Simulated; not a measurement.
We consider cubic perovskite KNbO3 (cubic high-temperature phase), described by PBE (plane waves, PAW).

Run with plane-wave cutoff 520 eV, 8×8×8 k mesh, Fermi–Dirac smearing 0.01 eV, no spin polarisation, scalar-relativistic PAW data made under PBE.

Pressure at four volumes; x = ln(V/13.056 Å³). One pressure is withheld.

```tsv
V (Å³/atom)	x	P (GPa)
12.272	-0.0619	?
12.533	-0.0409	7.86
13.056	0.0000	0.00
13.839	0.0582	-8.97
```

Question: Pass a parabola P(x) through the three rows shown, estimate the bulk modulus and its pressure derivative near zero pressure, and predict the withheld pressure.

Answer: Slopes between the rows: (0.00 − (7.86))/(0.0000 − (-0.0409)) = -192.18 and (-8.97 − (0.00))/(0.0582 − (0.0000)) = -154.12 GPa. Their difference over the span 0.0991 is c = 38.06/0.0991 = 384.1 GPa, so P(x) = 7.86 + (-192.18)(x − (-0.0409)) + 384.1 (x − (-0.0409))(x − (0.0000)). At the middle row B = −dP/dx = −[-192.18 + 384.1 × 0.0409] = 176.5 GPa, and B′ = dB/dP = 2c/B = 4.4. At x = -0.0619 the parabola gives 12.40 GPa; the run gives 12.48 GPa. The Birch–Murnaghan fit to the energies at all volumes has B0 = 176 GPa and B′ = 4.5.

Note: the relaxation could not lower the start's symmetry, so the cell can be a saddle point above a distorted one.
